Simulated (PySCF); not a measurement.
One ligand Y is varied and pulled off as a radical: Cd(NH2)1–Y. All species are isolated molecules in the gas phase. One relaxed conformer stands for each flexible species; it need not be the lowest. Multiplicities are imposed; where one is given, others were not computed. Strings in code marks are SMILES.

Level of theory: TPSSh-D3(BJ)/def2-TZVP // PBE-D3(BJ)/def2-SVP (PySCF). 

```csv
species,mean distance from the central atom to its bonded neighbours (Å),charge on the central atom (Mulliken) (e),coordination number
Y = Br,2.231,…,2
Y = N(CH3)2 ([Cd(NH2)(N(CH3)2)]),2.017,0.66,2
free radical NH2 (`[NH2]`),–,–,–
free radical SH,–,–,–
```

**Question.** Fill in the missing entries.

**Answer.** 
- Y = Br, charge on the central atom (Mulliken) (e): 0.72
